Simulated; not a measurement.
A nudged elastic band was laid between two geometries of CH5B + ClH (9 atoms, charge 0, multiplicity 1).

Computed with RKS PBE0-D4/6-31G*.

- movable images: 7
- climbing image: yes
- spring: 5.0 eV/Å²
- optimiser: quadratic models (default)
- start path: through a guess of the saddle point
- force threshold: 0.05 eV/Å
- iteration limit: 60
- end points: relaxed

Initial state:

```xyz
9
Properties=species:S:1:pos:R:3
B -0.228 0.234 0.134
H -0.423 0.504 1.291
H 0.905 0.273 -0.264
C -1.424 0.104 -0.865
H -2.350 -0.269 -0.418
H -1.636 1.136 -1.196
H -1.197 -0.465 -1.772
Cl 0.097 -2.382 0.839
H 0.911 -2.059 1.780
```

Final state:

```xyz
9
Properties=species:S:1:pos:R:3
B -0.007 -0.759 -0.631
H -0.046 0.444 2.447
H 1.036 -0.184 -0.753
C -1.380 -0.074 -0.883
H -2.252 -0.688 -0.642
H -1.436 0.873 -0.330
H -1.436 0.209 -1.946
Cl 0.112 -2.453 -0.175
H 0.064 -0.292 2.443
```

Problem. Which bonds break or form, and what moves?

Solution. Bonds broken: B1–H2, Cl8–H9. Bonds formed: B1–Cl8, H2–H9. CH5B + ClH becomes CH4BCl + H2.

Problem. What energy profile does the band end with?

Solution. It converged. The highest image is number 4 of 0 to 8, 34.1 kJ/mol above the first end and 127.8 kJ/mol above the last; the last end lies 93.6 kJ/mol below the first. A vibrational analysis at the climbing image gives one clearly imaginary mode, 747i cm⁻¹: a first-order saddle point. The orbitals stay closed-shell, which can raise the energy where a bond breaks towards radicals; this wasn't checked here.

```tsv
image	path coordinate (Å)	energy (kJ/mol)	B1–H2 (Å)	Cl8–H9 (Å)	B1–Cl8 (Å)
0	0.00	0.0	1.20	1.29	2.73
1	0.55	0.3	1.20	1.28	2.76
2	1.10	2.5	1.21	1.29	2.87
3	1.66	10.9	1.22	1.31	2.66
4	2.21	34.1	1.27	1.47	2.20
5	2.92	-43.2	1.64	2.14	1.85
6	3.63	-82.7	2.29	2.71	1.77
7	4.35	-92.6	2.87	3.23	1.76
8	5.06	-93.6	3.31	3.39	1.76
```

Problem. What is the geometry of the highest image?

Solution. 
```xyz
9
Properties=species:S:1:pos:R:3
B -0.044 -0.133 0.115
H -0.197 0.082 1.357
H 1.056 0.191 -0.212
C -1.356 0.017 -0.725
H -2.229 -0.464 -0.274
H -1.584 1.088 -0.825
H -1.228 -0.380 -1.738
Cl 0.252 -2.275 0.530
H -0.016 -1.050 1.300
```

Problem. What are the harmonic wavenumbers there?

Solution. 747i, 192, 225, 488, 603, 782, 853, 970, 1011, 1052, 1179, 1321, 1374, 1489, 1501, 1557, 2251, 2712, 3062, 3137, 3165 cm⁻¹.

The run took 2.7 min on 1 thread of Arm Neoverse V2, with other jobs on the host, peak memory 0.12 GiB.
